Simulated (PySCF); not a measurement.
Isomers of C5H6, mass 66.047 u with the commonest isotopes. Method: PySCF, PBE0-D3(BJ)/def2-SVP geometry optimisation, gas phase. One conformer each, none proved a minimum here; rigid rotors.

Task: Order these by radius of gyration √(Σ m r²/M), smallest first.
A. `[CH2:1]=[CH:2][CH:3]1[CH:4]=[CH:5]1` with C1–C2–C3–C4 -150°
B. `[CH:1]#[C:2][CH2:3][CH:4]=[CH2:5]` with C2–C3–C4–C5 -123°
C. 1,2,3-pentatriene, `C=C=C=CC`

Result: A (1.638 Å), B (1.803 Å), C (1.927 Å).

Task: Order these by out-of-plane moment Σ m c² = (Ia + Ib − Ic)/2, largest first.
A. `[CH2:1]=[CH:2][CH:3]1[CH:4]=[CH:5]1` with C1–C2–C3–C4 -150°
B. `[CH:1]#[C:2][CH2:3][CH:4]=[CH2:5]` with C2–C3–C4–C5 -123°
C. `C=C=C=CC` (1,2,3-pentatriene)

Result: A (10.66 u·Å²), B (8.35 u·Å²), C (1.58 u·Å²).

Task: Order these by rotational constant C, largest first.
A. 1,2,3-pentatriene (`C=C=C=CC`)
B. `[CH2:1]=[CH:2][CH:3]1[CH:4]=[CH:5]1` with C1–C2–C3–C4 -150°
C. `[CH:1]#[C:2][CH2:3][CH:4]=[CH2:5]` with C2–C3–C4–C5 -123°

Result: B (3035 MHz), C (2449 MHz), A (2075 MHz).

```tsv
SMILES	point group	Ia (u·Å²)	Ib (u·Å²)	Ic (u·Å²)	κ	μa (D)	μb (D)	μc (D)
C#CCC=C	C1	26.77	196.30	206.38	-0.98	0.43	0.32	0.09
C=C=C=CC	Cs	16.71	230.02	243.58	-0.99	0.76	0.11	0.00
C=CC1C=C1	Cs	25.85	162.00	166.53	-0.99	0.90	0.00	0.22
```

Cost: 3 timed runs behind this (PBE0-D3(BJ)/def2-SVP geometry optimisation; inputs of 11 atoms) took 11 to 22 s of wall time each, on one thread (processor not recorded).
